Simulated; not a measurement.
Molecular dynamics of CHLiN

input.yaml

```yaml
crystal:
  periodic: [false, false, false]
  atoms:
    - { symbol: Li, position_ang: [-2.121436, 0.468882, -0.273916] }
    - { symbol: "N", position_ang: [-0.373573, 0.096951, 0.061722] }
    - { symbol: C, position_ang: [0.770098, -0.136376, 0.358075] }
    - { symbol: H, position_ang: [1.724911, -0.429447, -0.145881] }
magnetization:
  spin_polarized: true
  initial_magnetization: 1
basis:
  gaussian: { orbitals: def2-SVP }
hamiltonian:
  xc: blyp
md:
  timestep: 0.5
  n_steps: 150
  ensemble: nvt_langevin
  temperature: 200.0
  initial_velocities: maxwell_boltzmann
  seed: 16826
  friction: 0.005
```

Launched with:

```bash
$ dft run input.yaml --threads 1 --pin off --max-ram 2048MiB --backend cpu --events-out ev --progress --plain --runs-dir out
```

It starts from a relaxed structure.

Output, in part (one step line in 3, the closing report, with atoms numbered from 0):

```
md step     0: t =     0.00 fs  T =   150.0 K  F+E_penalty+E_count = -2743.63024643 eV  E_kin = 0.077556 eV  (157 SCF iters)
md step     3: t =     1.50 fs  T =   125.7 K  F+E_penalty+E_count = -2743.62179480 eV  E_kin = 0.064995 eV  (71 SCF iters)
md step     6: t =     3.00 fs  T =    86.2 K  F+E_penalty+E_count = -2743.60858596 eV  E_kin = 0.044569 eV  (59 SCF iters)
md step     9: t =     4.50 fs  T =    76.9 K  F+E_penalty+E_count = -2743.60404614 eV  E_kin = 0.039753 eV  (61 SCF iters)
md step    12: t =     6.00 fs  T =    91.2 K  F+E_penalty+E_count = -2743.60954426 eV  E_kin = 0.047135 eV  (62 SCF iters)
md step    15: t =     7.50 fs  T =   109.7 K  F+E_penalty+E_count = -2743.61735337 eV  E_kin = 0.056734 eV  (70 SCF iters)
md step    18: t =     9.00 fs  T =   105.6 K  F+E_penalty+E_count = -2743.61751256 eV  E_kin = 0.054603 eV  (70 SCF iters)
md step    21: t =    10.50 fs  T =   100.4 K  F+E_penalty+E_count = -2743.61135098 eV  E_kin = 0.051927 eV  (70 SCF iters)
md step    24: t =    12.00 fs  T =    90.8 K  F+E_penalty+E_count = -2743.60478530 eV  E_kin = 0.046960 eV  (70 SCF iters)
md step    27: t =    13.50 fs  T =    90.0 K  F+E_penalty+E_count = -2743.59985314 eV  E_kin = 0.046532 eV  (59 SCF iters)
md step    30: t =    15.00 fs  T =    96.1 K  F+E_penalty+E_count = -2743.60308896 eV  E_kin = 0.049684 eV  (60 SCF iters)
md step    33: t =    16.50 fs  T =   125.3 K  F+E_penalty+E_count = -2743.61629887 eV  E_kin = 0.064767 eV  (59 SCF iters)
md step    36: t =    18.00 fs  T =   122.7 K  F+E_penalty+E_count = -2743.62309045 eV  E_kin = 0.063429 eV  (70 SCF iters)
md step    39: t =    19.50 fs  T =   123.8 K  F+E_penalty+E_count = -2743.61561857 eV  E_kin = 0.064018 eV  (63 SCF iters)
md step    42: t =    21.00 fs  T =   115.4 K  F+E_penalty+E_count = -2743.60422348 eV  E_kin = 0.059686 eV  (61 SCF iters)
md step    45: t =    22.50 fs  T =   104.8 K  F+E_penalty+E_count = -2743.59976210 eV  E_kin = 0.054188 eV  (60 SCF iters)
md step    48: t =    24.00 fs  T =   125.0 K  F+E_penalty+E_count = -2743.60292568 eV  E_kin = 0.064646 eV  (69 SCF iters)
md step    51: t =    25.50 fs  T =   149.5 K  F+E_penalty+E_count = -2743.61028338 eV  E_kin = 0.077297 eV  (67 SCF iters)
md step    54: t =    27.00 fs  T =   177.0 K  F+E_penalty+E_count = -2743.61774128 eV  E_kin = 0.091492 eV  (69 SCF iters)
md step    57: t =    28.50 fs  T =   209.6 K  F+E_penalty+E_count = -2743.61889547 eV  E_kin = 0.108366 eV  (68 SCF iters)
md step    60: t =    30.00 fs  T =   196.8 K  F+E_penalty+E_count = -2743.60197013 eV  E_kin = 0.101747 eV  (66 SCF iters)
md step    63: t =    31.50 fs  T =   161.9 K  F+E_penalty+E_count = -2743.58248815 eV  E_kin = 0.083706 eV  (59 SCF iters)
md step    66: t =    33.00 fs  T =   162.7 K  F+E_penalty+E_count = -2743.58845782 eV  E_kin = 0.084120 eV  (56 SCF iters)
md step    69: t =    34.50 fs  T =   192.2 K  F+E_penalty+E_count = -2743.60892707 eV  E_kin = 0.099396 eV  (68 SCF iters)
md step    72: t =    36.00 fs  T =   178.1 K  F+E_penalty+E_count = -2743.61121025 eV  E_kin = 0.092066 eV  (67 SCF iters)
md step    75: t =    37.50 fs  T =   148.9 K  F+E_penalty+E_count = -2743.59994683 eV  E_kin = 0.077012 eV  (60 SCF iters)
md step    78: t =    39.00 fs  T =   116.5 K  F+E_penalty+E_count = -2743.59453775 eV  E_kin = 0.060219 eV  (60 SCF iters)
md step    81: t =    40.50 fs  T =   117.4 K  F+E_penalty+E_count = -2743.59424885 eV  E_kin = 0.060700 eV  (58 SCF iters)
md step    84: t =    42.00 fs  T =   114.1 K  F+E_penalty+E_count = -2743.59668959 eV  E_kin = 0.058974 eV  (59 SCF iters)
md step    87: t =    43.50 fs  T =   120.4 K  F+E_penalty+E_count = -2743.60624776 eV  E_kin = 0.062258 eV  (58 SCF iters)
md step    90: t =    45.00 fs  T =   131.6 K  F+E_penalty+E_count = -2743.61737951 eV  E_kin = 0.068036 eV  (62 SCF iters)
md step    93: t =    46.50 fs  T =   140.3 K  F+E_penalty+E_count = -2743.61648063 eV  E_kin = 0.072542 eV  (70 SCF iters)
md step    96: t =    48.00 fs  T =    88.8 K  F+E_penalty+E_count = -2743.60425731 eV  E_kin = 0.045891 eV  (56 SCF iters)
md step    99: t =    49.50 fs  T =    68.2 K  F+E_penalty+E_count = -2743.60213731 eV  E_kin = 0.035262 eV  (56 SCF iters)
md step   102: t =    51.00 fs  T =    99.0 K  F+E_penalty+E_count = -2743.61254344 eV  E_kin = 0.051187 eV  (67 SCF iters)
md step   105: t =    52.50 fs  T =   117.6 K  F+E_penalty+E_count = -2743.62071365 eV  E_kin = 0.060822 eV  (67 SCF iters)
md step   108: t =    54.00 fs  T =    98.3 K  F+E_penalty+E_count = -2743.62178877 eV  E_kin = 0.050831 eV  (60 SCF iters)
md step   111: t =    55.50 fs  T =    80.5 K  F+E_penalty+E_count = -2743.62011660 eV  E_kin = 0.041645 eV  (61 SCF iters)
md step   114: t =    57.00 fs  T =    91.3 K  F+E_penalty+E_count = -2743.61472630 eV  E_kin = 0.047231 eV  (60 SCF iters)
md step   117: t =    58.50 fs  T =    68.8 K  F+E_penalty+E_count = -2743.60644982 eV  E_kin = 0.035558 eV  (60 SCF iters)
md step   120: t =    60.00 fs  T =    64.5 K  F+E_penalty+E_count = -2743.60708190 eV  E_kin = 0.033335 eV  (54 SCF iters)
md step   123: t =    61.50 fs  T =    77.7 K  F+E_penalty+E_count = -2743.61738364 eV  E_kin = 0.040182 eV  (62 SCF iters)
md step   126: t =    63.00 fs  T =    81.4 K  F+E_penalty+E_count = -2743.62382606 eV  E_kin = 0.042068 eV  (72 SCF iters)
md step   129: t =    64.50 fs  T =    66.8 K  F+E_penalty+E_count = -2743.62075576 eV  E_kin = 0.034536 eV  (72 SCF iters)
md step   132: t =    66.00 fs  T =    62.0 K  F+E_penalty+E_count = -2743.61252256 eV  E_kin = 0.032062 eV  (60 SCF iters)
md step   135: t =    67.50 fs  T =    57.1 K  F+E_penalty+E_count = -2743.60809999 eV  E_kin = 0.029523 eV  (59 SCF iters)
md step   138: t =    69.00 fs  T =    61.7 K  F+E_penalty+E_count = -2743.61161534 eV  E_kin = 0.031927 eV  (59 SCF iters)
md step   141: t =    70.50 fs  T =    64.6 K  F+E_penalty+E_count = -2743.61912914 eV  E_kin = 0.033415 eV  (60 SCF iters)
md step   144: t =    72.00 fs  T =    64.5 K  F+E_penalty+E_count = -2743.62539959 eV  E_kin = 0.033374 eV  (60 SCF iters)
md step   147: t =    73.50 fs  T =    63.6 K  F+E_penalty+E_count = -2743.62482137 eV  E_kin = 0.032877 eV  (60 SCF iters)
md step   150: t =    75.00 fs  T =    46.4 K  F+E_penalty+E_count = -2743.61877582 eV  E_kin = 0.023980 eV  (75 SCF iters)
Total energy: -2743.61907602 eV, -100.8261413520 hartree
Atom 0 at    -2.299204     0.165112     0.085967 Å, force     0.139401     0.007107     0.006559 eV/Å
Atom 1 at    -0.469006     0.079636     0.073230 Å, force     0.958247    -0.094082    -0.006544 eV/Å
Atom 2 at     0.746222     0.021385     0.107995 Å, force    -0.798353    -0.069476    -0.181106 eV/Å
Atom 3 at     1.581663    -0.471555    -0.478897 Å, force    -0.299295     0.156450     0.181091 eV/Å
Dipole moment:    -0.285822     0.075602     0.091755 e Å
```

The run went to its last step. The mean temperature of the second half is 56 % below the set value. A run of 0.075 ps of so small a system gives no equilibrium averages.

The same pairs are bonded in the first frame and the last. Pairs count as bonded within 1.25 times the sum of covalent radii (0.12 Å more for H–H).

Last frame:

```xyz
4
Properties=species:S:1:pos:R:3
Li -2.299 0.165 0.086
N -0.469 0.080 0.073
C 0.746 0.021 0.108
H 1.582 -0.472 -0.479
```

Time of the run: 5.5 min on 1 thread of Arm Neoverse V2, with other jobs on the host, peak memory 0.1 GiB.
